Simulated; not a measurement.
What a trial cell of LiZn relaxes into

Computed with an electronic-structure code, DFT r2SCAN, scalar-relativistic, plane waves, PAW. Cutoff 500 eV, Γ-centred k mesh, Gaussian smearing, no spin polarisation in the final step.

LiZn was placed on the hexagonal BN structure type (P6_3/mmc, No. 194), with Li in place of B, Zn in place of N, at a guessed volume.

```xyz
4
Lattice="3.1160 0.0000 0.0000 -1.5580 2.6985 0.0000 0.0000 0.0000 8.2893" Properties=species:S:1:pos:R:3 pbc="T T T"
Li    0.0000    1.7990    2.0723
Li    1.5580    0.8995    6.2170
Zn    0.0000    1.7990    6.2170
Zn    1.5580    0.8995    2.0723
```

Cell and atoms relax at zero pressure; the relaxation can't lower the symmetry of the start. After a coarse first stage the cell is made exact in the group found at 0.06 Å.

Formation energies are uncorrected and refer to the elements' standard structures at the same level.

**Question.** What does it relax into?

**Answer.** It keeps P6_3/mmc (No. 194), but not the shape of the type it started on. Conventional cell: a = 4.458 Å, c = 5.154 Å. Li is coordinated by 5 Zn at 2.57–2.58 Å; Zn has 5 Li at 2.57–2.58 Å.

```
Li Zn
1.0
     4.45755    0.00000    0.00000
    -2.22877    3.86035    0.00000
     0.00000    0.00000    5.15429
Li Zn
2 2
Direct
  0.33333 0.66667 0.25000
  0.66667 0.33333 0.75000
  0.33333 0.66667 0.75000
  0.66667 0.33333 0.25000
```

**Question.** What are its volume, energy, density and gap?

**Answer.** The volume per atom is 22.17 Å³. The density is 2.71 g/cm³, the energy over the elements is 0.40 eV/atom and the gap on the 12×12×10 mesh is 0 eV (a metal).

The final run used a 12×12×10 mesh on its 4-atom cell and 0.10 eV smearing. The k mesh leaves about 4 meV/atom of noise in metals. A structure relaxed within its symmetry needn't be a true minimum.

Cost: 4 runs of about 3.9 core-minutes in all, on Arm Neoverse V2 (shared hosts).